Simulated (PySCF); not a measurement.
Isomers of C4H6. Isolated molecules, 0 K electronic values unless said otherwise. Strings in code marks are SMILES.

Calculation: PySCF with PBE-D3(BJ)/def2-TZVP // B3LYP-D3(BJ)/def2-TZVP. All candidates: neutral, multiplicity 1. 

```yaml
HOMO–LUMO gap: 5.48 eV
dipole_moment: 0.19 D
LUMO: -0.57 eV
```

Task: Say which member has these values.
A) `CC1C=C1`
B) `C=C1CC1`
C) `C#CCC`
D) `C1=CCC1`

Result: D, `C1=CCC1`. The others give `C#CCC`: 6.49 eV, 0.86 D, 0.05 eV; `C=C1CC1`: 5.42 eV, 0.46 D, -0.87 eV; `CC1C=C1`: 5.13 eV, 0.35 D, -0.95 eV
